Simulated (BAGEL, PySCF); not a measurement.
NClO (nitrosyl chloride): the vertical ionisation energy from total energies

NClO: 3 atoms, total charge 0, spin state singlet. SMILES: `O=NCl`. The shape is that of a GFN2-xTB optimisation.

```xyz
3

O     0.9954   -0.3260    0.5127
N     0.0059   -0.5514   -0.0561
Cl   -1.0013    0.8774   -0.4566
```

Both states at this one shape; open shells run unrestricted unless said. 1 Eh = 27.2114 eV.

```tsv
level	program	singlet NClO (Eh)	doublet NClO+ (Eh)	HOMO of the first (eV)
HF/STO-6G	PySCF	-586.706216	-586.363951	-9.99
HF/3-21G (density fitting with qzvpp-jkfit)	BAGEL	-585.742287	-585.355008	-11.97
PBE/STO-6G	PySCF	-587.672885	-587.311687	-4.65
r2SCAN/cc-pVTZ	PySCF	-590.066412	-589.656808	-7.31
```

Q: Work out the vertical ionisation energy at each level.

A: 
1. HF/STO-6G: -586.363951 − (-586.706216) = 0.342265 Eh = 9.31 eV; −ε(HOMO) = 9.99 eV.
2. HF/3-21G (density fitting with qzvpp-jkfit): -585.355008 − (-585.742287) = 0.387279 Eh = 10.54 eV; −ε(HOMO) = 11.97 eV.
3. PBE/STO-6G: -587.311687 − (-587.672885) = 0.361198 Eh = 9.83 eV; −ε(HOMO) = 4.65 eV.
4. r2SCAN/cc-pVTZ: -589.656808 − (-590.066412) = 0.409604 Eh = 11.15 eV; −ε(HOMO) = 7.31 eV.

No measured value is set beside it here; the levels span 9.31 to 11.15 eV. In Hartree–Fock, −ε(HOMO) (Koopmans) exceeds the difference of totals by the orbital relaxation of the ion. In semi-local functionals −ε(HOMO) lies far under the ionisation energy, a result of self-interaction. Minimal sets are far from the basis-set limit. The reference of the second state is spin-contaminated at HF/STO-6G (⟨S²⟩ = 0.90). The reference of the second state is spin-contaminated at HF/3-21G (density fitting with qzvpp-jkfit) (⟨S²⟩ = 1.00).

Wall times with 3 atoms in the input: BAGEL (2 runs), 0.3 to 0.58 s each; PySCF (6 runs), 1 to 52 s each. They ran on one thread of various AMD EPYC and Arm Neoverse processors. This isn't a like-for-like benchmark. The hosts were shared with other jobs.
